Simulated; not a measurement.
Input file:

```yaml
crystal:
  periodic: [false, false, false]
  atoms:
    - {symbol: B, position_ang: [0.000000, 0.000000, 0.000000]}
    - {symbol: H, position_ang: [0.000000, 0.000000, 1.262771]}
basis:
  gaussian: {orbitals: def2-SVPD, point_charges: [{charge: 1.00, position_ang: [2.814, -0.830, -0.175]}]}
total_charge: -1
magnetization: {spin_polarized: false, initial_magnetization: 3}
correlation: {method: ccsd_t, electrons: outside_noble_gas}
scf: {omitted_lower_state_checks: [cluster_reference]}
output: {forces: true}
```

```sh
$ dft run in.yaml --threads 1 --pin off --events-out ev --progress --plain --max-ram 2393MiB
```

Output:

```
these checks for a lower state are left out or cut short: cluster_reference
282 factors; integrals over basis functions are off by at most 4.9e-4 eV
mean field evaluation 1: about -685.3026 eV, gradient 1.3e1 eV
mean field evaluation 2: about -685.3155 eV, gradient 1.3e1 eV
mean field evaluation 4: about -688.1929 eV, gradient 2.2e0 eV
mean field evaluation 8: about -688.3084 eV, gradient 6.3e-4 eV
mean field -688.30838080 eV, -25.2948664422 hartree, gradient 2.6e-6 eV, S^2 3.750000; 0 other end points of the search recorded, 0 dependent functions left out
1 core orbitals not correlated: weight in the atoms' cores, before any rotation towards them, 1.000 or more for the frozen orbitals, at most 0.000 for the correlated occupied ones
reference -688.30838080 eV, -25.2948664422 hartree; 4, 1 occupied and 23, 26 virtual orbitals, 282 factors
second order -1.45539975 eV of doubles, -0.01726919 eV of singles
cycle   1  -1.77261088 eV  change   -3.0e-1 eV  update   4.7e-2
cycle   2  -1.89508995 eV  change   -1.2e-1 eV  update   2.2e-2
cycle   3  -1.90544854 eV  change   -1.0e-2 eV  update   9.0e-3
cycle   4  -1.90848416 eV  change   -3.0e-3 eV  update   2.9e-3
cycle   5  -1.90763940 eV  change    8.4e-4 eV  update   8.3e-4
cycle   6  -1.90814748 eV  change   -5.1e-4 eV  update   2.7e-4
cycle   7  -1.90813512 eV  change    1.2e-5 eV  update   9.0e-5
cycle   8  -1.90808786 eV  change    4.7e-5 eV  update   3.3e-5
cycle   9  -1.90811143 eV  change   -2.4e-5 eV  update   1.1e-5
cycle  10  -1.90810616 eV  change    5.3e-6 eV  update   3.1e-6
cycle  11  -1.90810588 eV  change    2.8e-7 eV  update   1.0e-6
perturbative correction -0.04439166 eV, -0.0016313635 hartree
the calculation of the forces begins
Total energy: -690.26087834 eV, -25.3666194035 hartree
Atom 0 at     0.000000     0.000000     0.000000 Å, force     2.495491    -0.736055     0.789256 eV/Å
Atom 1 at     0.000000     0.000000     1.262771 Å, force     0.160483    -0.047335    -1.026445 eV/Å
Dipole moment:    -0.848493     0.250266     0.232166 e Å
Checks for a lower state left out: cluster_reference
```

Forces (eV/Å):
```
B    2.495 -0.736  0.789
H    0.160 -0.047 -1.026
```

Ran on 1 thread of Arm Neoverse V2, shared host: 0.48 s wall, 0.09 GiB peak host memory.
